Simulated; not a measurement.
Nudged elastic band run: FH5SSi

input.yaml

```yaml
crystal:
  periodic: [false, false, false]
  atoms:
    - { symbol: Si, position_ang: [0.492325, 0.074296, -0.218855] }
    - { symbol: F, position_ang: [0.241434, -0.167529, 1.360413] }
    - { symbol: H, position_ang: [1.947478, 0.014191, -0.449882] }
    - { symbol: H, position_ang: [-0.032266, 1.402105, -0.576112] }
    - { symbol: H, position_ang: [-0.189668, -0.99654, -0.964971] }
    - { symbol: S, position_ang: [-3.299001, 0.074417, 1.068139] }
    - { symbol: H, position_ang: [-3.460688, -1.245023, 0.949521] }
    - { symbol: H, position_ang: [-2.287412, -0.028716, 1.932248] }
basis:
  gaussian: { orbitals: def2-SVP }
hamiltonian:
  xc: hf
neb:
  order_check: false
  images: 5
  f_tol: 0.03
  max_iterations: 60
  final_atoms:
    - { symbol: Si, position_ang: [-0.38935839, -0.07808376, -0.5982897] }
    - { symbol: F, position_ang: [-0.37432925, 0.62617695, 2.89232879] }
    - { symbol: H, position_ang: [0.58779263, -0.91177522, 0.12607781] }
    - { symbol: H, position_ang: [-0.02278326, 1.34797707, -0.55468624] }
    - { symbol: H, position_ang: [-0.49293736, -0.54204918, -1.99664167] }
    - { symbol: S, position_ang: [-2.3325933, -0.18924152, 0.37229171] }
    - { symbol: H, position_ang: [-2.42675056, -1.52219748, 0.39984621] }
    - { symbol: H, position_ang: [-1.13683851, 0.39639415, 2.45957408] }
  initial_path:
    images:
      - { positions_ang: [[0.492325, 0.074296, -0.218855], [0.241434, -0.167529, 1.360413], [1.947478, 0.014191, -0.449882], [-0.032266, 1.402105, -0.576112], [-0.189668, -0.99654, -0.964971], [-3.299001, 0.074417, 1.068139], [-3.460688, -1.245023, 0.949521], [-2.287412, -0.028716, 1.932248]] }
      - { positions_ang: [[0.32718637, 0.05324391, -0.14698531], [0.16347238, -0.11486465, 1.55248024], [1.75530949, 0.01881309, -0.46553374], [-0.25601358, 1.33531952, -0.5417244], [-0.35422407, -1.05796985, -0.80946538], [-2.97707325, 0.0439358, 0.97375607], [-3.33570334, -1.12593042, 0.62894081], [-1.910752, -0.0253464, 1.90903271]] }
      - { positions_ang: [[0.16204774, 0.03219182, -0.07511562], [0.08551077, -0.0622003, 1.74454748], [1.56314099, 0.02343519, -0.48118547], [-0.47976117, 1.26853403, -0.50733679], [-0.51878014, -1.1193997, -0.65395977], [-2.65514549, 0.0134546, 0.87937315], [-3.21071869, -1.00683784, 0.30836061], [-1.534092, -0.0219768, 1.88581742]] }
      - { positions_ang: [[-0.00309088, 0.01113974, -0.00324593], [0.00754915, -0.00953595, 1.93661472], [1.37097248, 0.02805728, -0.49683721], [-0.70350875, 1.20174855, -0.47294919], [-0.68333621, -1.18082955, -0.49845415], [-2.33321774, -0.01702661, 0.78499022], [-3.08573403, -0.88774526, -0.01221958], [-1.15743201, -0.01860719, 1.86260212]] }
      - { positions_ang: [[-0.13184672, -0.01860143, -0.20159385], [-0.11974365, 0.20236835, 2.25518607], [1.10991253, -0.28522022, -0.28919887], [-0.47660025, 1.25049139, -0.50019487], [-0.61986993, -0.96790276, -0.99784999], [-2.3330096, -0.07443158, 0.64742405], [-2.86607287, -1.09922934, 0.12513568], [-1.15056751, 0.11972659, 2.06159278]] }
      - { positions_ang: [[-0.26060255, -0.0483426, -0.39994178], [-0.24703645, 0.41427265, 2.57375743], [0.84885258, -0.59849772, -0.08156053], [-0.24969175, 1.29923423, -0.52744056], [-0.55640365, -0.75497597, -1.49724583], [-2.33280145, -0.13183655, 0.50985788], [-2.64641171, -1.31071341, 0.26249095], [-1.14370301, 0.25806037, 2.26058343]] }
      - { positions_ang: [[-0.38935839, -0.07808376, -0.5982897], [-0.37432925, 0.62617695, 2.89232879], [0.58779263, -0.91177522, 0.12607781], [-0.02278326, 1.34797707, -0.55468624], [-0.49293736, -0.54204918, -1.99664167], [-2.3325933, -0.18924152, 0.37229171], [-2.42675056, -1.52219748, 0.39984621], [-1.13683851, 0.39639415, 2.45957408]] }
```

Launched with:

```bash
$ dft run input.yaml --threads 1 --pin off --max-ram 2048MiB --backend cpu --events-out ev --progress --plain --runs-dir out
```

Output, in part (warnings, iteration lines, the closing report on the highest movable image, with atoms numbered from 0):

```
NEB end point (image 0): max|allowed force component| = 1.866e-2 eV/Å (the criterion of neb.relax_end_points is 1.000e-2)
NEB end point (image 6): max|allowed force component| = 4.429e-3 eV/Å (the criterion of neb.relax_end_points is 1.000e-2)
NEB iter   1: max|band force component| = 6.680e0 eV/Å  barrier→ = 4.6555 eV  barrier← = 3.9065 eV  Δτ_max = 0.2000 Å  (223 SCF iters)
NEB iter   2: max|band force component| = 2.662e0 eV/Å  barrier→ = 3.4391 eV  barrier← = 2.6901 eV  Δτ_max = 0.1976 Å  (147 SCF iters)
NEB iter   3: max|band force component| = 1.463e0 eV/Å  barrier→ = 2.8390 eV  barrier← = 2.0901 eV  Δτ_max = 0.1992 Å  (147 SCF iters)
NEB iter   4: max|band force component| = 1.133e0 eV/Å  barrier→ = 2.8621 eV  barrier← = 2.1131 eV  Δτ_max = 0.1898 Å  (153 SCF iters)
NEB iter   5: max|band force component| = 7.513e-1 eV/Å  barrier→ = 2.8306 eV  barrier← = 2.0816 eV  Δτ_max = 0.1979 Å  (150 SCF iters)
NEB iter   6: max|band force component| = 1.354e0 eV/Å  barrier→ = 2.7148 eV  barrier← = 1.9659 eV  Δτ_max = 0.0998 Å  (151 SCF iters)
NEB iter   7: max|band force component| = 9.824e-1 eV/Å  barrier→ = 2.6208 eV  barrier← = 1.8719 eV  Δτ_max = 0.1008 Å  (149 SCF iters)
NEB iter   8: max|band force component| = 5.379e-1 eV/Å  barrier→ = 2.5408 eV  barrier← = 1.7919 eV  CI = image 3  Δτ_max = 0.1849 Å  (152 SCF iters)
NEB iter   9: max|band force component| = 6.063e-1 eV/Å  barrier→ = 2.7015 eV  barrier← = 1.9525 eV  CI = image 3  Δτ_max = 0.0859 Å  (150 SCF iters)
NEB iter  10: max|band force component| = 2.923e-1 eV/Å  barrier→ = 2.6680 eV  barrier← = 1.9190 eV  CI = image 3  Δτ_max = 0.0254 Å  (149 SCF iters)
NEB iter  11: max|band force component| = 2.520e-1 eV/Å  barrier→ = 2.6639 eV  barrier← = 1.9149 eV  CI = image 3  Δτ_max = 0.0331 Å  (152 SCF iters)
NEB iter  12: max|band force component| = 2.025e-1 eV/Å  barrier→ = 2.6593 eV  barrier← = 1.9104 eV  CI = image 3  Δτ_max = 0.0174 Å  (151 SCF iters)
NEB iter  13: max|band force component| = 1.544e-1 eV/Å  barrier→ = 2.6589 eV  barrier← = 1.9100 eV  CI = image 3  Δτ_max = 0.0275 Å  (150 SCF iters)
NEB iter  14: max|band force component| = 1.127e-1 eV/Å  barrier→ = 2.6576 eV  barrier← = 1.9087 eV  CI = image 3  Δτ_max = 0.0118 Å  (144 SCF iters)
NEB iter  15: max|band force component| = 6.535e-2 eV/Å  barrier→ = 2.6568 eV  barrier← = 1.9079 eV  CI = image 3  Δτ_max = 0.0050 Å  (130 SCF iters)
NEB iter  16: max|band force component| = 3.855e-2 eV/Å  barrier→ = 2.6566 eV  barrier← = 1.9076 eV  CI = image 3  Δτ_max = 0.0028 Å  (116 SCF iters)
NEB iter  17: max|band force component| = 3.642e-2 eV/Å  barrier→ = 2.6565 eV  barrier← = 1.9075 eV  CI = image 3  Δτ_max = 0.0014 Å  (117 SCF iters)
NEB iter  18: max|band force component| = 3.145e-2 eV/Å  barrier→ = 2.6564 eV  barrier← = 1.9074 eV  CI = image 3  Δτ_max = 0.0028 Å  (105 SCF iters)
NEB iter  19: max|band force component| = 1.954e-2 eV/Å  barrier→ = 2.6563 eV  barrier← = 1.9074 eV  CI = image 3  Δτ_max = 0.0000 Å  (257 SCF iters)
Total energy: -21455.21605226 eV, -788.4646470527 hartree
Atom 0 at    -0.181511     0.053654    -0.178034 Å, force    -0.001809     0.008539    -0.000498 eV/Å
Atom 1 at    -0.143673    -0.052769     1.752733 Å, force    -0.006099    -0.008119    -0.005970 eV/Å
Atom 2 at     1.274726    -0.189759    -0.052320 Å, force     0.003535     0.002317    -0.000113 eV/Å
Atom 3 at    -0.347980     1.453593    -0.580912 Å, force     0.000457     0.000776    -0.003966 eV/Å
Atom 4 at    -0.627396    -1.004911    -1.098046 Å, force     0.000544    -0.004570     0.006193 eV/Å
Atom 5 at    -2.571125     0.091835     0.757914 Å, force    -0.000582     0.019608    -0.003594 eV/Å
Atom 6 at    -2.816852    -1.219101     0.675164 Å, force    -0.001865    -0.015416     0.000428 eV/Å
Atom 7 at    -1.173986    -0.005341     1.824003 Å, force     0.005820    -0.003135     0.007520 eV/Å
Dipole moment:     0.232018    -0.194026    -0.065655 e Å
```

It converged. Neighbouring images differ by up to 2.0 eV, so the band resolves the path poorly. A vibrational analysis at the climbing image gives one clearly imaginary mode, 668i cm⁻¹: a first-order saddle point. The orbitals stay closed-shell, which can raise the energy where a bond breaks towards radicals; this wasn't checked here.

Final band (atoms are numbered from 1 in the order of the input):

| image | path coordinate (Å) | energy (eV) | Si1–F2 (Å) | S6–H8 (Å) | Si1–S6 (Å) |
| --- | --- | --- | --- | --- | --- |
| 0 | 0.00 | 0.00 | 1.62 | 1.33 | 4.00 |
| 1 | 0.76 | 0.05 | 1.62 | 1.33 | 3.61 |
| 2 | 1.52 | 0.69 | 1.65 | 1.36 | 3.01 |
| 3 | 2.28 | 2.66 | 1.93 | 1.76 | 2.57 |
| 4 | 3.20 | 1.46 | 2.69 | 2.07 | 2.25 |
| 5 | 4.12 | 0.79 | 3.42 | 2.39 | 2.18 |
| 6 | 5.04 | 0.75 | 3.56 | 2.48 | 2.17 |

The run took 85 s on 1 thread of Arm Neoverse V1, on a shared host, peak memory 0.16 GiB.
